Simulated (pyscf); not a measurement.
**Routes from H₃C–SeH + H₂**

Candidate steps break at most two bonds and form at most two, except the multi-bond step, which breaks three (C–H, Se–H and H–H) and forms two H–H bonds. Each was searched with GFN2-xTB (tblite) first. Structures and frequencies: ωB97X-D3(BJ)/def2-SVP in PySCF. Energies: ωB97M-D3(BJ)/def2-TZVP, kcal/mol, from the separated reactants, singlet surface; ΔG‡ with ideal gas, 1 atm, RRHO with modes under 100 cm⁻¹ raised to 100, one conformer, R ln 2 for chiral ones without a mode under 150 cm⁻¹.

```
products                          type   ΔE‡     ΔE  ΔG‡ 298 K  ΔG‡ 900 K  ν‡ (cm⁻¹)
----------------  --------------------  ----  -----  ---------  ---------  ---------
H₂C=Se + H₂ + H₂       multi-bond step  68.7  +44.1       74.2       92.2      1239i
H₃C–SeH + H₂      four-centre exchange  70.5    0.0       78.0       95.7      2834i
CH₄ + H₂Se        four-centre exchange  88.0  -18.6       94.6      110.6      1449i
```

Plain bond fissions and candidates not yet searched are not listed, and one of them may be faster. Each barrier is that of the saddle found; lower ones may exist. A restricted solution here is unstable towards spin polarisation, so biradical character is likely and single-reference numbers are less safe. Elements up to Kr have no core potential and no relativistic terms here.
